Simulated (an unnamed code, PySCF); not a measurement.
Pulling on the C1–H3 bond in CH2O (SMILES C=O) (multiplicity 1 held, fragments rigid). Energies count from the point at 1.108 Å.
Geometry at that point (charge 0, multiplicity 1):
```xyz
4

C     -0.5167     0.0983     0.0005
O      0.6610    -0.1258    -0.0006
H     -1.2695    -0.7141     0.0007
H     -0.9186     1.1303     0.0013
```

U- levels take the lowest unrestricted solution at each point, which mixes spins at long bonds. Active spaces are followed from a long bond inwards. Curves can end on different states.

Correlated levels freeze the cores. Rows in 3-21G, 6-31G* carry no dispersion term and start afresh at each structure (6-31G* with six Cartesian d functions). MP2/6-31G* freezes PySCF's default core.

Codes used: unnamed code (Gaussian basis) for Hartree–Fock, density functionals and correlated methods; PySCF for 3-21G rows, 6-31G* rows. Values without a source in brackets are computed.

Other levels give for the energy at R = 3.544 Å: U-PBE/cc-pVTZ 379.1; U-B3LYP/cc-pVTZ 390.3; U-wB97X-V/cc-pVTZ 394.8; FIC-MRCISD+Q on CASSCF(2,2)/cc-pVTZ 396.0 kJ/mol.

Common cheap choices:

```tsv
level	energy at R = 3.544 Å (kJ/mol)
R-HF/3-21G	789.1
R-HF/6-31G*	769.8
U-HF/6-31G*	323.1
R-B3LYP/6-31G*	541.5
U-B3LYP/6-31G*	393.0
R-MP2/6-31G*	478.4
```

Doubts at one or more of the structures used: a restricted determinant that unrestricted orbitals would lower (R-HF/3-21G, R-HF/6-31G*, R-B3LYP/6-31G*, R-MP2/6-31G*); a spin-contaminated determinant (U-HF/6-31G*, U-B3LYP/6-31G*, U-PBE/cc-pVTZ, U-B3LYP/cc-pVTZ, U-wB97X-V/cc-pVTZ).

The unnamed code is an electronic-structure program.
